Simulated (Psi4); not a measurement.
# OCS (carbonyl sulfide) at CCSD(T)/6-31G(d) (spherical functions, ints tolerance 1e-10, sweep point 5)

What is the vertical ionisation energy of OCS (carbonyl sulfide) at CCSD(T)/6-31G* (spherical functions, ints tolerance 1e-10, sweep point 5)? 

Program for the calculation: Psi4 1.11.

4 further runs of the same task are left out: 4 set aside as unsound or not needed.

### 1 The system as given

OCS has 3 atoms, charge 0, and is taken as a singlet. SMILES: `O=C=S`. Geometry: relaxed at GFN2-xTB.

Bond lengths: O1–C2 1.154 Å, C2–S3 1.538 Å. Angles: O1–C2–S3 179.7°.

### 2 The energy at CCSD(T)/6-31G(d) (spherical functions, ints tolerance 1e-10, sweep point 5)

cos.in reads:

```
memory 1600 MB

molecule {
  0 1
  O      0.917690     0.682680     0.579560
  C      0.092740     0.066300     0.058350
  S     -1.010430    -0.748980    -0.637910
  symmetry c1
}

set puream true
set scf_type direct
set num_frozen_docc 7
set ints_tolerance 1e-10
set maxiter 60

energy("ccsd(t)/6-31G*")
```

On the command line:

```
$ psi4 -i cos.in -o cos.out -n 1
```

cos.out:

```text
[...]
  Running in c1 symmetry.
[...]
  Nuclear repulsion =   80.187879623294720
[...]
  Multiplicity = 1
[...]
  Nalpha       = 15
  Nbeta        = 15
[...]
    Number of basis functions: 46
[...]
   @DF-RHF iter   1:  -510.19749611230674   -4.86056e-01   8.03805e-03 ADIIS/DIIS
[...]
   @RHF iter  19:  -510.25709644789600   -1.70530e-12   3.84788e-09 DIIS
[...]
    Orbital Energies [Eh]
    ---------------------
    Doubly Occupied:
       1A    -91.973442     2A    -20.667930     3A    -11.442804
       4A     -8.992513     5A     -6.675458     6A     -6.671106
       7A     -6.671106     8A     -1.510742     9A     -1.105608
      10A     -0.774847    11A     -0.661067    12A     -0.661067
      13A     -0.635780    14A     -0.420719    15A     -0.420719
[...]
  @RHF Final Energy:  -510.25709644789600
   => Energetics <=
    Nuclear Repulsion Energy =             80.1878796232947195
    One-Electron Energy =                -862.3201314010527767
    Two-Electron Energy =                 271.8751553298620252
    Total Energy =                       -510.2570964478960036
[...]
 Multipole Moments:
 ------------------------------------------------------------------------------------
     Multipole            Electronic (a.u.)      Nuclear  (a.u.)        Total (a.u.)
 ------------------------------------------------------------------------------------
 L = 1.  Multiply by 2.5417464519 to convert [e a0] to [Debye]
 Dipole X            :         -0.1748518           -0.0161433           -0.1909951
 Dipole Y            :         -0.1130575           -0.0101472           -0.1232048
 Dipole Z            :         -0.0000000           -0.0000000           -0.0000000
 Magnitude           :                                                    0.2272851
[...]
      * MP2 total energy                      = -510.676358999000286
[...]
      * CCSD total energy                     = -510.682276944560670
[...]
      * CCSD(T) total energy                  = -510.701704668933189
[...]
```

It took 8.4 s on 1 thread of AMD EPYC 7R43 (Zen 3), shared host; peak memory 0.19 GiB.

### 3 The doublet cation

job.inp reads:

```
memory 1.6 GB

molecule m {
  1 2
  O      0.917690     0.682680     0.579560
  C      0.092740     0.066300     0.058350
  S     -1.010430    -0.748980    -0.637910
  units angstrom
  symmetry c1
}

set basis 6-31G*
set reference uhf
set puream true
set scf_type direct
set num_frozen_docc 7
set ints_tolerance 1e-10
set maxiter 100

e, wfn = energy('ccsd(t)', return_wfn=True)
print_variables()
```

On the command line:

```
$ psi4 job.inp job.out -n 1
```

job.out:

```text
[...]
  Running in c1 symmetry.
[...]
  Nuclear repulsion =   80.187879623294720
[...]
  Multiplicity = 2
[...]
  Nalpha       = 15
  Nbeta        = 14
[...]
    Number of basis functions: 46
[...]
   @DF-UHF iter   1:  -509.77421317127789   -6.27732e-02   9.02856e-03 ADIIS/DIIS
[...]
   @UHF iter  31:  -509.88252581386098   -4.03588e-12   8.99566e-09 DIIS
[...]
   @S^2 Observed:                9.035921438E-01
[...]
    Orbital Energies [Eh]
    ---------------------
    Alpha Occupied:
       1A    -92.330205     2A    -21.013401     3A    -11.712220
       4A     -9.345007     5A     -7.038062     6A     -7.023651
       7A     -7.019275     8A     -1.839906     9A     -1.441044
      10A     -1.085362    11A     -0.999770    12A     -0.966633
      13A     -0.950679    14A     -0.797158    15A     -0.741573
    Alpha Virtual:
      16A     -0.155607    17A     -0.147446    18A     -0.048469
      19A      0.004062    20A      0.217863    21A      0.220992
      22A      0.245871    23A      0.449455    24A      0.488156
      25A      0.489548    26A      0.604853    27A      0.644293
[...]
  @UHF Final Energy:  -509.88252581386098
   => Energetics <=
    Nuclear Repulsion Energy =             80.1878796232947195
    One-Electron Energy =                -852.7623458012685660
    Two-Electron Energy =                 262.6919403641128383
    Total Energy =                       -509.8825258138609797
  UHF NO Occupations:
  HONO-2 :   13  A 1.9967732
  HONO-1 :   14  A 1.9284536
[...]
 Multipole Moments:
 ------------------------------------------------------------------------------------
     Multipole            Electronic (a.u.)      Nuclear  (a.u.)        Total (a.u.)
 ------------------------------------------------------------------------------------
 L = 1.  Multiply by 2.5417464519 to convert [e a0] to [Debye]
 Dipole X            :         -0.4796074           -0.0161433           -0.4957507
 Dipole Y            :         -0.3046554           -0.0101472           -0.3148026
 Dipole Z            :         -0.0000000           -0.0000000           -0.0000000
 Magnitude           :                                                    0.5872558
[...]
      * MP2 total energy                      = -510.257367257123803
[...]
      * CCSD total energy                     = -510.286811312210148
[...]
      * CCSD(T) total energy                     = -510.303748739267860
[...]
```

Wall time 14 s (1 thread of AMD EPYC 7R43 (Zen 3), shared host); peak memory 0.2 GiB.

### 4 What came out

Level: CCSD(T)/6-31G* (spherical functions, ints tolerance 1e-10, sweep point 5), 7 core orbitals frozen.

| quantity | value |
| --- | --- |
| singlet OCS: total energy | -510.70170 Eh |
| singlet OCS: HOMO energy (Hartree–Fock orbitals) | -11.45 eV |
| singlet OCS: LUMO energy (Hartree–Fock orbitals) | 3.43 eV |
| singlet OCS: HOMO–LUMO gap (Hartree–Fock orbitals) | 14.88 eV |
| singlet OCS: correlation energy (7 core orbitals frozen) | -444.6 mEh |
| singlet OCS: (T) correction | -19.43 mEh |
| singlet OCS: T1 diagnostic | 0.020 |
| doublet cation: total energy | -510.30375 Eh |
| doublet cation: HOMO energy (Hartree–Fock orbitals) (highest over α and β) | -19.29 eV |
| doublet cation: LUMO energy (Hartree–Fock orbitals) (lowest over α and β) | -8.95 eV |
| doublet cation: correlation energy (7 core orbitals frozen) | -421.2 mEh |
| doublet cation: (T) correction | -16.94 mEh |
| doublet cation: ⟨S²⟩ of the reference determinant | 0.904 |
| doublet cation: T1 diagnostic | 0.054 |
| vertical ionisation energy (to the doublet cation) | 10.829 eV |

In words: The vertical ionisation energy comes to 10.83 eV (1045 kJ/mol). The T1 diagnostic (singlet OCS) of 0.020 is above the customary mark for such species, so a single reference may not serve. The triples (singlet OCS) make up 4.4 % of the correlation energy. ⟨S²⟩ (doublet cation) is 0.90 where a pure doublet has 0.75: the reference is spin-contaminated. The T1 diagnostic (doublet cation) of 0.054 is above the customary mark for such species, so a single reference may not serve. The triples (doublet cation) make up 4.0 % of the correlation energy.
